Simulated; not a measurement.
`CC1(Cl)C=C1` → `ClC1C=C1` + `[CH2]` (triplet) at 600 K and 1 bar (formal loss of a carbene).

Calculated with an electronic-structure code (gas phase, PBE0-D4/def2-TZVP geometries, no zero-point term in ΔE). CCSD(T)/CBS adds triple-zeta CCSD(T) − MP2 to the extrapolated MP2 energy (def2 sets, frozen cores). This one scheme is used for every species. Triplets are unrestricted, without spin–orbit coupling.

```csv
species,CCSD(T)/CBS energy (Eh),H − E (kJ/mol),S (J/(mol·K))
`CC1(Cl)C=C1`,-614.90916,250.0,389.0
`ClC1C=C1`,-575.64290,163.5,337.3
`[CH2]` (triplet),-39.09499,66.5,220.8
```

H − E and S are ideal-gas, rigid-rotor, harmonic terms from PBE0-D4/def2-TZVP, with the whole ground term of open shells counted as degenerate. 1 Eh = 2625.50 kJ/mol, R = 8.31446 J/(mol·K).

Q: By hand: ΔE, ΔH, ΔS and ΔG.

A: ΔE = (-575.64290) + (-39.09499) − (-614.90916) = 0.17127 Eh = 449.7 kJ/mol. Δ(H − E) = 163.5 + 66.5 − 250.0 = -20.0, so ΔH = 429.7 kJ/mol. ΔS = 337.3 + 220.8 − 389.0 = 169.1 J/(mol·K). ΔG = 429.7 − 600 × (169.1)/1000 = 328.2 kJ/mol.

Q: By hand: the equilibrium constant, and the temperature at which ΔG would vanish if ΔH and ΔS stayed fixed.

A: log₁₀ K = −ΔG/(RT ln 10) = -28.6. ΔG = 0 at ΔH/ΔS = 2541 K, far beyond where these terms or the molecules hold.

The number of gas molecules changes by +1, which sets the sign of ΔS. A doubt of 5 kJ/mol in ΔE shifts log₁₀ K by 0.4 here. A triplet takes part, so the spin changes. These are equilibria of isolated gas molecules and say nothing of rates. Largest T1 diagnostic: 0.011 (customary marks: 0.02 for closed shells, 0.045 for open ones).

Wall-clock times of runs on species here (3 to 10 atoms): PBE0-D4/def2-TZVP relaxation (3 runs), 2.4 to 21 s each; PBE0-D4/def2-TZVP vibrational analysis (3 runs), 1.9 s to 2.4 min each. They ran on 2 to 4 threads of various AMD EPYC and Arm Neoverse processors. The hosts were shared with other jobs. The program was a development build.
